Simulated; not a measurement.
Pulling on the N1–H2 bond in NH2 (SMILES [NH2]) (multiplicity 2 held, fragments rigid). Energies count from the point at 1.028 Å.
Geometry at that point (charge 0, multiplicity 2):
```xyz
3

N     -0.00062     0.14187     0.00000
H     -0.80404    -0.50008     0.00000
H      0.80839    -0.49301     0.00000
```

R- and RO- levels are restricted; in cc, def2 and unpolarised 6-31G sets they are followed outwards from rest. Active spaces are followed from a long bond inwards. Left out are points that failed, MP2 points that dive below the minimum, coupled-cluster points behind a jump of the amplitudes or a sharp parting from full CI or MRCI, small-basis points behind a change of solution, and semi-empirical points at long bonds. Levels need not reach the same state.

Frozen-core correlation.

Run with an electronic-structure code (Gaussian basis) for Hartree–Fock, density functionals and correlated methods.

Energies in eV.

```tsv
R (Å)	RO-r2SCAN/cc-pVTZ	RO-CCSD/cc-pVTZ	CASSCF(3,3)/cc-pVTZ	FIC-MRCISD+Q on CASSCF(3,3)/cc-pVTZ
0.823	1.35	1.33	1.39	1.34
0.926	0.26	0.25	0.28	0.26
1.028	0.00	0.00	0.00	0.00
1.131	0.18	0.19	0.15	0.18
1.234	0.57	0.59	0.51	0.58
1.388	1.33	1.35	1.17	1.31
1.543	2.12	2.12	1.82	2.04
1.800	3.30	3.17	2.64	3.02
2.057	4.25	3.87	3.11	3.61
2.365	5.11	4.16	3.35	3.94
2.777	5.87	left out	3.44	4.09
3.291	6.42	left out	3.47	4.13
```

Doubts at one or more of the structures used: a restricted determinant that unrestricted orbitals would lower (RO-r2SCAN/cc-pVTZ, RO-CCSD/cc-pVTZ); other coupled-cluster roots lie near (RO-CCSD/cc-pVTZ); T1 above 0.05 (RO-CCSD/cc-pVTZ).

The program is a first-principles code.
